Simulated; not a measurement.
Reaction: C2H7N (N-methylmethanamine, SMILES CNC) → C2H7N (ethanamine, SMILES CCN)
Each species at its own B3LYP-D3(BJ)/def2-TZVP minimum, one conformer.

Total energies in hartree. Open shells are spin-unrestricted; no spin-orbit coupling. Cores are frozen in correlated methods. No relativity.

```csv
species,HF/cc-pVTZ,CCSD(T)/cc-pVTZ,HF/cc-pVQZ,CCSD(T)/cc-pVQZ,CCSD(T)/cc-pVDZ,CCSDT(Q)/cc-pVDZ
"1: C2H7N (N-methylmethanamine, SMILES CNC)",-134.29244,-134.92647,-134.30218,-134.96886,-134.77584,-134.77739
"2: C2H7N (ethanamine, SMILES NCC)",-134.30393,-134.93930,-134.31373,-134.98187,-134.78754,-134.78911
```

Q: Work out the isomerisation energy (0 K, harmonic B3LYP-D3(BJ) zero-point energies) in kcal/mol: take Hartree-Fock from cc-pVQZ, extrapolate the CCSD(T) correlation energy as X^-3 (X = 3, 4), and add CCSDT(Q) - CCSD(T) in cc-pVDZ. The further terms named in the bracket sum to +0.00032 hartree. 1 hartree = 627.51 kcal/mol.

A: 
Species 1: correlation (64·(-0.66668) - 27·(-0.63403))/37 = -0.69051; step -0.00155; E1 = -134.30218 + (-0.69051) + (-0.00155) = -134.99424
Species 2: correlation (64·(-0.66814) - 27·(-0.63537))/37 = -0.69205; step -0.00157; E2 = -134.31373 + (-0.69205) + (-0.00157) = -135.00735
-1·E1 +1·E2 +0.00032 = -0.01279 hartree = -8.0 kcal/mol.
